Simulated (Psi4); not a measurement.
# SiH2 (SMILES [SiH2]): B3LYP/aug-cc-pVDZ (sweep point 4)

Aim: the vertical ionisation energy of SiH2 at B3LYP/aug-cc-pVDZ (sweep point 4), from 2 runs. 

The calculation is run with Psi4 1.11.

4 further runs of the same task are left out: 4 set aside as unsound or not needed.

**1. The system as given**

SiH2: 3 atoms, total charge 0, spin state singlet. As SMILES, `[SiH2]`. Geometry: relaxed at PBE0-D4/def2-TZVP.

Bond lengths: Si1–H2 1.525 Å, Si1–H3 1.525 Å. Angles: H2–Si1–H3 91.2°.

**2. A single-point energy at B3LYP/aug-cc-pVDZ (sweep point 4)**

Contents of run.py:

```python
import psi4

psi4.set_memory('1600 MB')
psi4.set_num_threads(1)
psi4.core.set_output_file('h2si.out', False)

mol = psi4.geometry("""
0 1
Si    -0.491200     0.468600    -0.213600
H      0.840300     0.578600     0.522500
H     -0.349100    -1.047200    -0.308900
symmetry c1
""")

psi4.set_options({
    'basis': 'aug-cc-pVDZ',
    'puream': True,
    'scf_type': 'pk',
    'dft_radial_points': 50,
    'dft_spherical_points': 194,
})

e, wfn = psi4.energy('B3LYP', return_wfn=True)
print(f'B3LYP energy: {e:.10f} Eh')
```

Started as:

```sh
$ python run.py
```

h2si.out:

```text
[...]
  Running in c1 symmetry.
[...]
  Nuclear repulsion =    9.956246036569164
[...]
  Multiplicity = 1
[...]
  Nalpha       = 8
  Nbeta        = 8
[...]
    Number of basis functions: 45
[...]
   @RKS iter   1:  -290.60541003214507   -3.64595e-01   3.69885e-03 DIIS/ADIIS
[...]
   @RKS iter   6:  -290.63164263847727   -6.51002e-08   2.31011e-07 DIIS
[...]
    Orbital Energies [Eh]
    ---------------------
    Doubly Occupied:
       1A    -66.166499     2A     -5.307726     3A     -3.672242
       4A     -3.663413     5A     -3.660730     6A     -0.512181
       7A     -0.330239     8A     -0.246673
[...]
  @RKS Final Energy:  -290.63164263847727
   => Energetics <=
    Nuclear Repulsion Energy =              9.9562460365691638
    One-Electron Energy =                -421.6561416686440680
    Two-Electron Energy =                 138.4604623204461689
    DFT Exchange-Correlation Energy =     -17.3922093268484730
    Empirical Dispersion Energy =           0.0000000000000000
    VV10 Nonlocal Energy =                  0.0000000000000000
    Total Energy =                       -290.6316426384772740
[...]
 Multipole Moments:
 ------------------------------------------------------------------------------------
     Multipole            Electronic (a.u.)      Nuclear  (a.u.)        Total (a.u.)
 ------------------------------------------------------------------------------------
 L = 1.  Multiply by 2.5417464519 to convert [e a0] to [Debye]
 Dipole X            :         -1.3631646            1.3986185            0.0354539
 Dipole Y            :          1.2031582           -1.2344223           -0.0312640
 Dipole Z            :          0.0000000            0.0000000            0.0000000
 Magnitude           :                                                    0.0472696
[...]
```

The script printed:

```text
B3LYP energy: -290.6316426385 Eh
```

Run time: 3.3 s. Hardware: 1 thread of AMD EPYC 7R43 (Zen 3), shared host; peak memory 0.31 GiB.

**3. The doublet cation**

Contents of calc.py:

```python
import psi4

psi4.set_memory(1600000000)
psi4.set_num_threads(1)
psi4.core.set_output_file('h2si.out', False)

geom = psi4.geometry("""
1 2
Si    -0.491200     0.468600    -0.213600
H      0.840300     0.578600     0.522500
H     -0.349100    -1.047200    -0.308900
symmetry c1
""")

options = {'basis': 'aug-cc-pVDZ', 'reference': 'uks', 'puream': True, 'scf_type': 'pk', 'dft_radial_points': 50, 'dft_spherical_points': 194, 'maxiter': 100}
psi4.set_options(options)

result = psi4.energy("b3lyp")
print(f'b3lyp energy: {result:.10f} Eh')
```

Started as:

```sh
$ python calc.py
```

h2si.out:

```text
[...]
  Running in c1 symmetry.
[...]
  Nuclear repulsion =    9.956246036569164
[...]
  Multiplicity = 2
[...]
  Nalpha       = 8
  Nbeta        = 7
[...]
    Number of basis functions: 45
[...]
   @UKS iter   1:  -290.26405295158514   -2.32384e-02   2.93039e-03 DIIS/ADIIS
[...]
   @UKS iter   7:  -290.28335315524174   -7.80314e-08   3.70824e-07 DIIS
[...]
   @S^2 Observed:                7.530224690E-01
[...]
    Orbital Energies [Eh]
    ---------------------
    Alpha Occupied:
       1A    -66.519266     2A     -5.654195     3A     -4.018008
       4A     -4.013144     5A     -4.006983     6A     -0.816239
       7A     -0.617401     8A     -0.573344
    Alpha Virtual:
       9A     -0.400745    10A     -0.244202    11A     -0.189248
      12A     -0.141073    13A     -0.123399    14A     -0.114439
      15A     -0.110481    16A     -0.109490    17A     -0.106462
      18A     -0.098134    19A     -0.047327    20A     -0.041857
      21A      0.036162    22A      0.059452    23A      0.075987
      24A      0.089277    25A      0.130407    26A      0.143912
[...]
  @UKS Final Energy:  -290.28335315524174
   => Energetics <=
    Nuclear Repulsion Energy =              9.9562460365691638
    One-Electron Energy =                -416.4475303821182024
    Two-Electron Energy =                 133.3780381433882383
    DFT Exchange-Correlation Energy =     -17.1701069530808859
    Empirical Dispersion Energy =           0.0000000000000000
    VV10 Nonlocal Energy =                  0.0000000000000000
    Total Energy =                       -290.2833531552416844
[...]
 Multipole Moments:
 ------------------------------------------------------------------------------------
     Multipole            Electronic (a.u.)      Nuclear  (a.u.)        Total (a.u.)
 ------------------------------------------------------------------------------------
 L = 1.  Multiply by 2.5417464519 to convert [e a0] to [Debye]
 Dipole X            :         -1.4522616            1.3986185           -0.0536431
 Dipole Y            :          1.2817686           -1.2344223            0.0473464
 Dipole Z            :         -0.0000000            0.0000000           -0.0000000
 Magnitude           :                                                    0.0715491
[...]
```

The script printed:

```text
b3lyp energy: -290.2833531552 Eh
```

Wall time 3.6 s (1 thread of AMD EPYC 7R43 (Zen 3), shared host); peak memory 0.31 GiB.

**4. Outcome**

At B3LYP/aug-cc-pVDZ (sweep point 4):

```
                                          quantity          value
                        singlet SiH2: total energy  -290.63164 Eh
                       singlet SiH2: dipole moment         0.12 D
                         singlet SiH2: HOMO energy       -6.71 eV
                         singlet SiH2: LUMO energy       -3.36 eV
                       singlet SiH2: HOMO–LUMO gap        3.35 eV
                      doublet cation: total energy  -290.28335 Eh
doublet cation: HOMO energy (highest over α and β)      -15.60 eV
 doublet cation: LUMO energy (lowest over α and β)      -12.24 eV
                              doublet cation: ⟨S²⟩          0.753
vertical ionisation energy (to the doublet cation)       9.477 eV
```

What this shows: The vertical ionisation energy comes to 9.48 eV (219 kcal/mol). −ε(HOMO) before ionisation, 6.71 eV, is 2.77 eV below this ionisation energy.
